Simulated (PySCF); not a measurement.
Structure with atom numbers: `[CH2:1]=[C:2]=[C:3]([CH3:4])[CH3:5]` (H(Xn): hydrogen on atom n).

Theoretical values (PySCF): geometry: GFN2-xTB, shielding tensors at PBE0/pcSseg-1 (GIAO). Equivalent nuclei averaged, a single conformation, in vacuum, non-relativistic Hamiltonian.

Referencing at the same level of theory: 13C and 1H vs TMS.

```csv
atoms,nucleus,count,Hirshfeld charge,δ (ppm)
C1,13C,1,-0.13,76.1
H(C1),1H,2,0.05,?
C3,13C,1,0.00,100.2
H(C4)/H(C5),1H,6,0.04,?
C4/C5,13C,2,-0.11,23.2
C2,13C,1,-0.01,219.1
```

Problem. Complete the table.

Solution. 
- H(C1): 4.81 ppm, hydrogen on a terminal carbon of a cumulated C=C=C unit; attached to an sp2 carbon and in the plane of the double bond
- H(C4)/H(C5): 1.79 ppm, hydrogen on an allylic methyl carbon; allylic position

Shifts are as computed. Against solution values, carbons near 30 ppm lie about +3 ppm off and those near 130 ppm about +5 ppm. Of 1211 compounds with measured shifts, 218 miss one by over three times the rms of a fit or turn the order of signals round; such compounds aren't used in these exercises.

Cost: the PBE0/pcSseg-1 NMR shielding run behind this (13 atoms in its input) took 8.6 s of wall time on one thread (processor not recorded).
